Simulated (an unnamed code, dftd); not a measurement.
System: C2H5S, charge 0, doublet. C2H5S (SMILES CC[S], doublet).
B3LYP-D3(BJ)/def2-TZVP minimum from the unnamed code:
```xyz
8

C      1.5240     0.6464    -0.0053
C      0.0064     0.7586     0.0050
S     -0.8874    -0.8074     0.0002
H     -0.3508     1.3108     0.8809
H     -0.3618     1.3224    -0.8587
H      1.9817     1.6392    -0.0016
H      1.8790     0.1022     0.8702
H      1.8678     0.1140    -0.8925
```
Charge 0, spin multiplicity 2.

Wanted: enthalpy of formation at 298 K (by atomisation, with harmonic B3LYP-D3(BJ) thermal terms and the atoms' measured values of the G2/97 table; no spin-orbit terms), in kJ/mol. UHF or UKS for unpaired electrons; spin-orbit terms are left out. Correlated methods leave the cores frozen. Rows without X2C or -DK are non-relativistic. CBS(X,Y): correlation extrapolated as X^-3, Hartree-Fock from the larger set. A bracket is a step between two methods taken in the basis named. Functionals run without relativity, which enters their misses. Double hybrids freeze cores in their MP2 part. 'core' is core correlation in cc-pwCVTZ (1s frozen past Ne), 'X2C' scalar relativity in cc-pVTZ-DK, both at CCSD(T). For partners of very few electrons the exact lower level stands in for a higher one.

| level | program | enthalpy of formation at 298 K (kJ/mol) | difference against the last row |
|---|---|---|---|
| HF/aug-cc-pV(T+d)Z | unnamed code | 803.2 | 712.1 |
| r2SCAN-D4/def2-TZVPD | unnamed code + dftd4 | 83.8 | -7.3 |
| B3LYP-D3(BJ)/def2-TZVPD | unnamed code + dftd3 | 87.9 | -3.2 |
| B3LYP-D4/def2-TZVPD | unnamed code + dftd4 | 92.2 | 1.1 |
| wB97X-V/def2-TZVPD | unnamed code | 88.1 | -3.0 |
| B2PLYP/def2-TZVPD | unnamed code | 134.1 | 43.0 |
| B2GP-PLYP-D4/def2-TZVPD | unnamed code + dftd4 | 135.9 | 44.8 |
| B2GP-PLYP/def2-TZVPD | unnamed code | 140.7 | 49.6 |
| MP2/cc-pV(D+d)Z | unnamed code | 285.3 | 194.2 |
| CCSD/cc-pV(D+d)Z | unnamed code | 324.1 | 233.0 |
| CCSD/cc-pV(T+d)Z | unnamed code | 200.0 | 108.9 |
| CCSDT(Q)/cc-pV(D+d)Z | unnamed code | 298.2 | 207.1 |
| CCSD(T)/CBS(cc-pV(T+d)Z,cc-pV(Q+d)Z) + [CCSDT(Q) - CCSD(T)]/cc-pV(D+d)Z + core + X2C | unnamed code | 91.1 | 0.0 |
